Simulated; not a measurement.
`FC1C=CC1` + H₂ → `C1=CCC1` + H–F  (hydrogenolysis of a C–F bond)

Isolated molecules relaxed with PBE0-D4/def2-TZVP; ΔE leaves out vibrations. CCSD(T)/CBS is the MP2 limit (def2-TZVPP, def2-QZVPP) plus CCSD(T) − MP2 in def2-TZVPP, frozen cores. This one scheme is used for every species. DFT in def2-TZVPP. HSE06 is defined as in plane-wave codes.

`FC1C=CC1`:

Z-matrix (Å, degrees):
```
C
C 1 1.501
F 1 1.379 2 116.8
C 1 1.551 2 87.0 3 117.1
H 1 1.094 2 115.3 3 -127.3
C 2 1.334 1 93.0 3 -121.6
H 2 1.083 1 132.4 3 62.1
H 4 1.092 1 112.0 2 -110.7
H 4 1.094 1 116.6 2 122.2
H 6 1.084 2 133.1 1 -172.9
```

H₂:

Z-matrix (Å, degrees):
```
H
H 1 0.746
```

`C1=CCC1`:

Cartesian coordinates in Å:
```
C -1.021 0.319 0.388
C -0.363 -0.786 0.738
C 0.821 -0.499 -0.150
C 0.052 0.793 -0.560
H -1.980 0.739 0.671
H -0.584 -1.604 1.415
H 0.990 -1.209 -0.963
H 1.770 -0.324 0.363
H 0.548 1.729 -0.288
H -0.232 0.843 -1.615
```

H–F:

Z-matrix (Å, degrees):
```
F
H 1 0.920
```

| level | ΔE (kcal/mol) | difference from CCSD(T)/CBS |
| --- | --- | --- |
| BLYP-D4 | -17.6 | 4.3 |
| B97M-V | -19.0 | 2.9 |
| PBE0-D4 | -20.5 | 1.4 |
| CAM-B3LYP-D4 | -18.8 | 3.1 |
| ωB97X-V | -18.5 | 3.4 |
| ωB97M-V | -19.3 | 2.6 |
| BLYP | -18.0 | 3.9 |
| r2SCAN | -18.4 | 3.5 |
| r2SCANh | -19.2 | 2.7 |
| r2SCAN0 | -20.1 | 1.8 |
| HSE06 | -20.7 | 1.2 |
| LC-ωPBE | -20.4 | 1.5 |
| HF/def2-SVP | -19.6 | 2.3 |
| CCSD/def2-SVP | -19.7 | 2.2 |
| MP2/def2-TZVPP | -22.8 | -0.9 |
| HF/def2-QZVPP | -20.6 | 1.3 |
| CCSD(T)/CBS | -21.9 | 0 |

Largest T1 diagnostic among the species: 0.011.

At CCSD(T), def2-SVP lies +2.9 kcal/mol from the extrapolated value and def2-TZVPP +0.6 kcal/mol. From BLYP to BHLYP (50 % exact exchange), in def2-TZVPP and without D4, ΔE moves by −2.2 kcal/mol.

CCSD(T)/CBS has its own doubt, a few kJ/mol and more with outer-core shells, so smaller differences from it don't rank the levels.

Wall-clock times of runs on species here (2 to 10 atoms): CCSD(T)/def2-QZVPP single point (2 runs), 0.15 to 0.75 s each; PBE0-D4/def2-TZVPP single point (4 runs), 0.05 to 3.7 s each; B3LYP-D4/def2-TZVPP single point (4 runs), 0.1 to 6 s each; B97M-V/def2-TZVPP single point (4 runs), 0.15 to 11 s each; MP2/def2-QZVPP single point (2 runs), 22 to 34 s each; PBE0-D4/def2-TZVP vibrational analysis (4 runs), 0.15 s to 3.6 min each. They ran on 2 threads (processor not recorded). The program was a development build.
